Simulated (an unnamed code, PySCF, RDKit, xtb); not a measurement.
# NaSiC−: from the formula to a structure

Only the formula NaSiC− is given (charge -1). Aim: find the structure of lowest free energy at 298.15 K, then its properties.

Plan: many cheap relaxations first (GFN2-xTB), then density-functional screening, relaxation at B3LYP-D4/def2-TZVPD, vibrations and a final energy. The numbers are computed, not measured.

4 further runs of the same task are left out: 4 set aside as unsound or not needed.

**1. Possible bonding patterns**

All bonding patterns within simple valence rules are listed by program: one Lewis structure each, at most two rings and one unusual centre or charged pair. O–O, O–halogen and N–halogen bonds and N–N–N chains are not drawn. That gives 2 candidates.

| label | SMILES | spin |
| --- | --- | --- |
| c419 | [Na][C]#[Si-] | singlet |
| c698 | [C-]#[Si][Na] | singlet |

Candidates are built by distance geometry, with a force field where one applies, in up to four conformers (letters a to d). 2 starts with atoms placed at random are added, to find patterns that the rules miss.

**2. First filter: tight binding**

All 4 starts are relaxed the same way. One of them, c698a (enumerated, embedded by distance geometry and UFF), in full:

start.xyz

```xyz
3
c698a
C     -4.134938    -2.502593    -4.941035
Na    -2.468042    -2.197999    -1.096354
Si    -3.500022    -2.415689    -3.505660
```

Started as:

```
$ xtb start.xyz --gfn 2 --opt --chrg -1
```

Output (excerpt; [...] marks lines left out):

```text
* xtb version 6.7.1
[...]
          :  # basis functions                  18          :
[...]
          :  # electrons                        10          :
[...]
          :  Hamiltonian                  GFN2-xTB          :
[...]
          :  net charge                         -1          :
          :  unpaired electrons                  0          :
[...]
   *** convergence criteria satisfied after 55 iterations ***
[...]
   *** GEOMETRY OPTIMIZATION CONVERGED AFTER 7 ITERATIONS ***
[...]
   *** convergence criteria satisfied after 3 iterations ***
[...]
         ::                     SUMMARY                     ::
         :::::::::::::::::::::::::::::::::::::::::::::::::::::
         :: total energy              -3.990797871709 Eh    ::
         :: gradient norm              0.000165178102 Eh/a0 ::
         :: HOMO-LUMO gap              0.905799311142 eV    ::
         ::.................................................::
         :: SCC energy                -4.043863955697 Eh    ::
         :: -> isotropic ES            0.140113372625 Eh    ::
         :: -> anisotropic ES          0.020969065124 Eh    ::
         :: -> anisotropic XC         -0.004334451524 Eh    ::
         :: -> dispersion             -0.001343391825 Eh    ::
         :: repulsion energy           0.053066083988 Eh    ::
         :: add. restraining           0.000000000000 Eh    ::
         :: total charge              -0.999999998155 e     ::
         :::::::::::::::::::::::::::::::::::::::::::::::::::::
[...]
         5        2.0000           -0.0018887              -0.0514 (HOMO)
         6                          0.0313988               0.8544 (LUMO)
[...]
     #   Z          covCN         q      C6AA      α(0)
     1   6          0.887    -0.512    55.508    12.453
     2  11          0.817    -0.170    91.725    31.736
     3  14          1.704    -0.319   223.100    31.751
[...]
     #   Z sym  total        # sym  WBO       # sym  WBO       # sym  WBO
 ---------------------------------------------------------------------------
     1   6      3.301 --     3      2.864     2      0.437
     2  11      1.550 --     3      1.113     1      0.437
     3  14      3.977 --     1      2.864     2      1.113
 ---------------------------------------------------------------------------
[...]
molecular dipole:
                 x           y           z       tot (Debye)
 q only:        6.920       4.585       7.295
   full:        7.789       4.749       9.305      33.122
molecular quadrupole (traceless):
[...]
          | TOTAL ENERGY               -3.990797871709 Eh   |
          | GRADIENT NORM               0.000165178102 Eh/α |
          | HOMO-LUMO GAP               0.905799311142 eV   |
           -------------------------------------------------
[...]
```

**3. Distinct minima at GFN2-xTB**

2 of the 4 relaxations converged. 2 distinct structures remain:

| label | start | SMILES after | spin | energy (kcal/mol) | note |
| --- | --- | --- | --- | --- | --- |
| c698a | drawn | [C-]#[Si][Na] | singlet | 0.0 |  |
| c419a | drawn | [C]1[Na][Si]1 ‡ | singlet | 0.2 | bonds changed |

‡ marks the bonded skeleton alone, with all bonds drawn single: no Lewis structure was assigned that passes a check against the bond lengths.

**4. Single points on the low minima**

A choice of the minima (the low ones first, few conformers of a pattern, up to a cap) and the lowest that fell apart get a single point at r2SCAN-D4/def2-SVPD on the tight-binding geometry, and one at HF/STO-3G for comparison. The lowest singlets are also tried as triplets at the same geometry (label ending in t). The first, c698a:

input.yaml

```yaml
basis:
  gaussian:
    orbitals: def2-SVPD
crystal:
  periodic: [false, false, false]
  atoms:
    - symbol: C
      position_ang: [-4.171343, -2.519291, -5.035027]
    - symbol: Na
      position_ang: [-2.433215, -2.197860, -1.022237]
    - symbol: Si
      position_ang: [-3.498444, -2.399130, -3.485785]
total_charge: -1
hamiltonian:
  xc: {name: r2SCAN}
  dispersion: d4
scf:
  lower_state_search: "off"
```

Started as:

```
$ dft run input.yaml --threads 2 --pin off --max-ram 4350MiB --events-out events.jsonl --progress --plain --runs-dir runs
```

Output (excerpt; [...] marks lines left out):

```text
Warning: RAYON_NUM_THREADS=2 ignored (pool sized by the plan → 2); use --threads N
Functional definition: r2SCAN
  name "r2SCAN"
[...]
592 factors; their error is unknown
[...]
mean field -13319.71484406 eV, -489.4904920922 hartree, gradient 3.5e-6 eV, S^2 0.000000; 0 other end points of the search recorded, 0 dependent functions left out
reference -13319.71485794 eV, -489.4904926023 hartree; 16, 16 occupied and 46, 46 virtual orbitals, 592 factors
Total energy: -13319.72915859 eV, -489.4910181414 hartree
Checks for a lower state left out: stability, starts, cluster_reference, orbital_swaps, neighbouring_geometries, increment
```

Wall time 0.98 s (2 threads of Arm Neoverse V2, shared host).

Relative energies in kcal/mol, each column from its lowest structure that stays in one piece:

| label | SMILES | spin | GFN2-xTB | HF/STO-3G | r2SCAN-D4/def2-SVPD |
| --- | --- | --- | --- | --- | --- |
| c419a | [C]1[Na][Si]1 ‡ | singlet | 0.2 | 0.0 | 0.0 |
| c419at | [C]1[Na][Si]1 ‡ | triplet | – | – | 15.9 |
| c698a | [C-]#[Si][Na] | singlet | 0.0 | 57.8 | 21.7 |
| c698at | [C-]#[Si][Na] | triplet | – | – | 25.8 |

‡ marks the bonded skeleton alone, with all bonds drawn single: no Lewis structure was assigned that passes a check against the bond lengths.

**5. Refinement at B3LYP-D4/def2-TZVPD**

3 candidates are relaxed at B3LYP-D4/def2-TZVPD (chosen among the lowest in one piece, with other spins of them). The first, c419a:

input.yaml

```yaml
crystal:
  periodic: [false, false, false]
  atoms:
    - symbol: C
      position_ang: [-3.377183, -1.779341, -2.306161]
    - symbol: Na
      position_ang: [-4.600888, -3.034410, -3.824158]
    - symbol: Si
      position_ang: [-2.133625, -2.250155, -3.400018]
basis:
  gaussian: {orbitals: def2-TZVPD}
total_charge: -1
magnetization: {spin_polarized: false}
hamiltonian: {xc: {name: B3LYP}, dispersion: d4}
scf: {lower_state_search: "off"}
relax: {f_tol: 0.003}
```

Started as:

```
$ dft run input.yaml --threads 2 --pin off --max-ram 4350MiB --events-out events.jsonl --progress --plain --runs-dir runs
```

Output (excerpt; [...] marks lines left out):

```text
Warning: RAYON_NUM_THREADS=2 ignored (pool sized by the plan → 2); use --threads N
[...]
Functional definition: B3LYP
  name "B3LYP"
[...]
781 factors; their error is unknown
[...]
mean field -13329.22757132 eV, -489.8400783711 hartree, gradient 3.5e-6 eV, S^2 0.000000; 0 other end points of the search recorded, 0 dependent functions left out
[...]
reference -13329.22777066 eV, -489.8400856966 hartree; 16, 16 occupied and 99, 99 virtual orbitals, 781 factors
relax step   1: F+E_penalty+E_count = -13329.35560021 eV  Δ(F+E_penalty+E_count) = +0.000e0 eV  max|allowed force component| = 4.812e-1 eV/Å  Δτ_max = 0.0000 Å  (20 SCF iters, accepted)
[...]
relax step   5: F+E_penalty+E_count = -13329.47233476 eV  Δ(F+E_penalty+E_count) = -1.694e-4 eV  max|allowed force component| = 3.387e-3 eV/Å  Δτ_max = 0.0055 Å  (18 SCF iters, accepted)
[...]
relax step   6: F+E_penalty+E_count = -13329.47233510 eV  Δ(F+E_penalty+E_count) = -3.386e-7 eV  max|allowed force component| = 8.248e-5 eV/Å  Δτ_max = 0.0002 Å  (15 SCF iters, accepted)
Total energy: -13329.47253332 eV, -489.8490805587 hartree
Atom 0 at    -3.398061    -1.877909    -2.448549 Å, force     0.000082    -0.000020    -0.000055 eV/Å
Atom 1 at    -4.755764    -3.029955    -3.769729 Å, force    -0.000003     0.000001     0.000003 eV/Å
Atom 2 at    -1.957871    -2.156042    -3.312059 Å, force    -0.000080     0.000019     0.000053 eV/Å
Dipole moment:    -0.922927    -0.701394    -0.774699 e Å
Checks for a lower state left out: stability, starts, cluster_reference, orbital_swaps, neighbouring_geometries, increment
```

Run time: 6.6 s. Hardware: 2 threads of Arm Neoverse V2, shared host.

Energy change by step (eV): 0.0000, -0.0873, -0.1160, -0.1166, -0.1167, -0.1167.

After the run. Bond lengths: C1–Na2 2.217 Å, C1–Si3 1.702 Å. Angles: Na2–C1–Si3 97.5°.

**6. Ranking at B3LYP-D4/def2-TZVPD**

| label | spin | r2SCAN-D4/def2-SVPD (kcal/mol) | B3LYP-D4/def2-TZVPD, relaxed (kcal/mol) | time | note |
| --- | --- | --- | --- | --- | --- |
| c698a | singlet | 21.7 | 0.0 | 23 s | same minimum as c419a |
| c419a | singlet | 0.0 | 0.0 | 6.6 s |  |
| c419at | triplet | 15.9 | 13.5 | 67 s | rearranged to [Na][C][Si] ‡ |

‡ marks the bonded skeleton alone, with all bonds drawn single: no Lewis structure was assigned that passes a check against the bond lengths.

c698a: Bond lengths: C1–Na2 2.217 Å, C1–Si3 1.702 Å. Angles: Na2–C1–Si3 97.5°.

c419a: Bond lengths: C1–Na2 2.217 Å, C1–Si3 1.702 Å. Angles: Na2–C1–Si3 97.5°.

c419at: Bond lengths: C1–Na2 2.461 Å, C1–Si3 1.671 Å. Angles: Na2–C1–Si3 105.3°.

**7. Vibrations and thermal terms**

The lowest few in one piece go on as finalists. Harmonic vibrations at B3LYP-D4/def2-TZVPD test each finalist and give the zero-point energy and the thermal terms. The first, c419a:

input.yaml

```yaml
crystal:
  periodic: [false, false, false]
  atoms:
    - symbol: C
      position_ang: [-3.398061, -1.877909, -2.448549]
    - symbol: Na
      position_ang: [-4.755764, -3.029955, -3.769729]
    - symbol: Si
      position_ang: [-1.957871, -2.156042, -3.312059]
basis:
  gaussian:
    orbitals: def2-TZVPD
total_charge: -1
hamiltonian:
  xc: {name: B3LYP}
  dispersion: d4
scf:
  lower_state_search: "off"
phonons: {}
```

Started as:

```
$ dft run input.yaml --threads 2 --pin off --max-ram 4350MiB --events-out events.jsonl --progress --plain --runs-dir runs
```

Output (excerpt; [...] marks lines left out):

```text
Warning: RAYON_NUM_THREADS=2 ignored (pool sized by the plan → 2); use --threads N
[... 2 set-up lines as earlier in the session ...]
[...]
781 factors; their error is unknown
[...]
mean field -13329.34409453 eV, -489.8443605201 hartree, gradient 2.3e-6 eV, S^2 0.000000; 0 other end points of the search recorded, 0 dependent functions left out
[...]
reference -13329.34429274 eV, -489.8443678041 hartree; 16, 16 occupied and 99, 99 virtual orbitals, 781 factors
[...]
781 factors; their error is unknown
mean field -13329.34407357 eV, -489.8443597498 hartree, gradient 1.5e-6 eV, S^2 0.000000; 0 other end points of the search recorded, 0 dependent functions left out
[...]
reference -13329.34427177 eV, -489.8443670336 hartree; 16, 16 occupied and 99, 99 virtual orbitals, 781 factors
[...]
781 factors; their error is unknown
[...]
reference -13329.34425310 eV, -489.8443663475 hartree; 16, 16 occupied and 99, 99 virtual orbitals, 781 factors
[...]
781 factors; their error is unknown
mean field -13329.34405847 eV, -489.8443591949 hartree, gradient 1.7e-6 eV, S^2 0.000000; 0 other end points of the search recorded, 0 dependent functions left out
[...]
reference -13329.34425670 eV, -489.8443664798 hartree; 16, 16 occupied and 99, 99 virtual orbitals, 781 factors
Total energy: -13329.47253641 eV, -489.8490806722 hartree
Atom 0 at    -3.398061    -1.877909    -2.448549 Å, force     0.000122     0.000008    -0.000026 eV/Å
Atom 1 at    -4.755764    -3.029955    -3.769729 Å, force     0.000011    -0.000013    -0.000023 eV/Å
Atom 2 at    -1.957871    -2.156042    -3.312059 Å, force    -0.000133     0.000005     0.000048 eV/Å
Dipole moment:    -0.922926    -0.701394    -0.774700 e Å
Vibrations: 132.80 422.98 1003.64 cm⁻¹, zero-point energy 0.096671 eV
Checks for a lower state left out: stability, starts, cluster_reference, orbital_swaps, neighbouring_geometries, increment
```

Run time: 12 s. Hardware: 2 threads of Arm Neoverse V2, shared host.

**8. Zero-point energy and free-energy terms**

At 298.15 K and 1 atm, ideal gas, rigid rotor and harmonic oscillator:

| label | SMILES | spin | point group | lowest mode (cm⁻¹) | zero-point (kcal/mol) | G − E (kcal/mol) |
| --- | --- | --- | --- | --- | --- | --- |
| c419a | [C]1[Na][Si]1 ‡ | singlet | Cs | 133 | 2.2 | -14.5 |
| c419at | [Na][C][Si] ‡ | triplet | Cs | 75 | 2.0 | -15.8 |

‡ marks the bonded skeleton alone, with all bonds drawn single: no Lewis structure was assigned that passes a check against the bond lengths.

**9. Energies at the top level**

Single points at CCSD(T)/def2-TZVPPD on the refined geometries decide the order.

c419a, CCSD(T)/def2-TZVPPD:

Changes to input.yaml since step 7:

```diff
@@ -10,10 +10,4 @@
 basis:
-  gaussian:
-    orbitals: def2-TZVPD
+  gaussian: {orbitals: def2-TZVPPD.json}
 total_charge: -1
-hamiltonian:
-  xc: {name: B3LYP}
-  dispersion: d4
-scf:
-  lower_state_search: "off"
-phonons: {}
+correlation: {method: ccsd_t, frozen_orbitals: {Si: 5, C: 1, Na: 1}}
```

The basis set def2-TZVPPD is read from a file made from the Basis Set Exchange's data (not shown).

Started as:

```
$ dft run input.yaml --threads 2 --pin off --max-ram 4350MiB --events-out events.jsonl --progress --plain --runs-dir runs
```

Output (excerpt; [...] marks lines left out):

```text
Warning: RAYON_NUM_THREADS=2 ignored (pool sized by the plan → 2); use --threads N
Functional definition: HF
  name "HF"
[...]
822 factors; integrals over basis functions are off by at most 8.6e-4 eV
[...]
mean field -13293.51594818 eV, -488.5277004267 hartree, gradient 3.3e-6 eV, S^2 0.000000; 5 other end points of the search recorded, 0 dependent functions left out; unrestricted orbitals would lower it
determinant -13293.51594818 eV, -488.5277004267 hartree, with singles and doubles -13306.53481366 eV, -489.0061349088 hartree
determinant -13289.37317149 eV, -488.3754561915 hartree, with singles and doubles -13301.38684430 eV, -488.8169505244 hartree
7 core orbitals not correlated: weight in the atoms' cores, before any rotation towards them, 1.000 or more for the frozen orbitals, at most 0.000 for the correlated occupied ones
reference -13293.51594818 eV, -488.5277004267 hartree; 9, 9 occupied and 104, 104 virtual orbitals, 822 factors
second order -12.82791142 eV of doubles, -0.00000000 eV of singles
cycle   1  -12.88351790 eV  change   -4.7e-1 eV  update   4.0e-2
[...]
cycle  15  -12.93909020 eV  change   -1.1e-5 eV  update   1.4e-5
perturbative correction -0.81709597 eV, -0.0300277231 hartree
Total energy: -13307.27213435 eV, -489.0332309442 hartree
```

Run time: 8.1 s. Hardware: 2 threads of Arm Neoverse V2, shared host; peak memory 0.44 GiB.

**10. c419at at CCSD(T)/def2-TZVPPD**

input.yaml

```yaml
crystal:
  periodic: [false, false, false]
  atoms:
    - {symbol: C, position_ang: [-3.318572, -1.872344, -2.464630]}
    - {symbol: Na, position_ang: [-4.945081, -3.111569, -3.834639]}
    - {symbol: Si, position_ang: [-1.848043, -2.079993, -3.231067]}
basis:
  gaussian:
    orbitals: def2-TZVPPD.json
correlation:
  method: ccsd_t
  frozen_orbitals: {Si: 5, C: 1, Na: 1}
scf:
  omitted_lower_state_checks: [cluster_reference]
total_charge: -1
magnetization:
  spin_polarized: true
  initial_magnetization: 2
```

The basis set def2-TZVPPD is read from a file made from the Basis Set Exchange's data (not shown).

Started as:

```
$ dft run input.yaml --threads 2 --pin off --max-ram 4350MiB --events-out events.jsonl --progress --plain --runs-dir runs
```

Output (excerpt; [...] marks lines left out):

```text
Warning: RAYON_NUM_THREADS=2 ignored (pool sized by the plan → 2); use --threads N
[... 2 set-up lines as earlier in the session ...]
[...]
820 factors; integrals over basis functions are off by at most 1.1e-3 eV
[...]
mean field -13294.48461271 eV, -488.5632981917 hartree, gradient 4.9e-6 eV, S^2 2.829665; 15 other end points of the search recorded, 0 dependent functions left out
7 core orbitals not correlated: weight in the atoms' cores, before any rotation towards them, 1.000 or more for the frozen orbitals, at most 0.000 for the correlated occupied ones
reference -13294.48461271 eV, -488.5632981917 hartree; 10, 8 occupied and 103, 105 virtual orbitals, 820 factors
second order -10.11531988 eV of doubles, -0.00000000 eV of singles
cycle   1  -10.57468822 eV  change   -4.6e-1 eV  update   1.3e-1
[...]
cycle  20  -11.50521983 eV  change    1.4e-5 eV  update   2.9e-6
perturbative correction -0.59068051 eV, -0.0217071085 hartree
Total energy: -13306.58051305 eV, -489.0078143305 hartree
Checks for a lower state left out: cluster_reference
```

Run time: 21 s. Hardware: 2 threads of Arm Neoverse V2, shared host; peak memory 0.82 GiB.

The reference is strongly spin-contaminated for c419at (⟨S²⟩ 2.83), so the correlated energies there are unreliable.

For c419a the log finds that unrestricted Hartree-Fock orbitals lie lower, a sign to watch the closed-shell reference there.

**11. The ranking**

Energies in kcal/mol from c419a; G adds the thermal terms to the CCSD(T)/def2-TZVPPD energy.

| label | SMILES | spin | B3LYP-D4/def2-TZVPD | HF/def2-TZVPPD | MP2/def2-TZVPPD | CCSD(T)/def2-TZVPPD | G | share at equilibrium | T1 |
| --- | --- | --- | --- | --- | --- | --- | --- | --- | --- |
| c419a | [C]1[Na][Si]1 ‡ | singlet | 0.0 | 0.0 | 0.0 | 0.0 | 0.0 | 100.0 % | 0.041 |
| c419at | [Na][C][Si] ‡ | triplet | 13.5 | -22.3 | 40.2 | 15.9 | 14.6 | < 0.1 % | 0.075 |

‡ marks the bonded skeleton alone, with all bonds drawn single: no Lewis structure was assigned that passes a check against the bond lengths.

Lowest found: c419a, `[C]1[Na][Si]1` ‡, a singlet of point group Cs. Bond lengths: C1–Na2 2.217 Å, C1–Si3 1.702 Å. Angles: Na2–C1–Si3 97.5°.

```xyz
3

C    -3.3981   -1.8779   -2.4485
Na   -4.7558   -3.0300   -3.7697
Si   -1.9579   -2.1560   -3.3121
```

‡ marks the bonded skeleton alone, with all bonds drawn single: no Lewis structure was assigned that passes a check against the bond lengths.

**12. Density, orbitals and dipole (PBE0/def2-TZVPD)**

input.yaml

```yaml
crystal:
  periodic: [false, false, false]
  atoms:
    - {symbol: C, position_ang: [-3.398061, -1.877909, -2.448549]}
    - {symbol: Na, position_ang: [-4.755764, -3.029955, -3.769729]}
    - {symbol: Si, position_ang: [-1.957871, -2.156042, -3.312059]}
basis:
  gaussian: {orbitals: def2-TZVPD}
output: {forces: true, orbitals: {seedname: orbitals}}
hamiltonian: {xc: pbe0}
total_charge: -1
```

Started as:

```
$ dft run input.yaml --threads 2 --pin off --max-ram 4350MiB --events-out events.jsonl --progress --plain --runs-dir runs
```

Output (excerpt; [...] marks lines left out):

```text
Warning: RAYON_NUM_THREADS=2 ignored (pool sized by the plan → 2); use --threads N
Functional definition: PBE0
  name "PBE0"
[...]
800 factors; their error is unknown
[...]
mean field -13320.85276642 eV, -489.5323099678 hartree, gradient 6.0e-5 eV, S^2 0.000000; 0 other end points of the search recorded, 0 dependent functions left out
[...]
reference -13320.85280615 eV, -489.5323114278 hartree; 16, 16 occupied and 99, 99 virtual orbitals, 800 factors
Total energy: -13320.85280615 eV, -489.5323114278 hartree
Atom 0 at    -3.398061    -1.877909    -2.448549 Å, force     0.037361    -0.010297    -0.027054 eV/Å
Atom 1 at    -4.755764    -3.029955    -3.769729 Å, force     0.058822     0.019960     0.012017 eV/Å
Atom 2 at    -1.957871    -2.156042    -3.312059 Å, force    -0.096183    -0.009663     0.015036 eV/Å
Dipole moment:    -1.032234    -0.743767    -0.805006 e Å
```

Wall time 1.4 s (2 threads of Arm Neoverse V2, shared host).

[end of part 1 of 2]
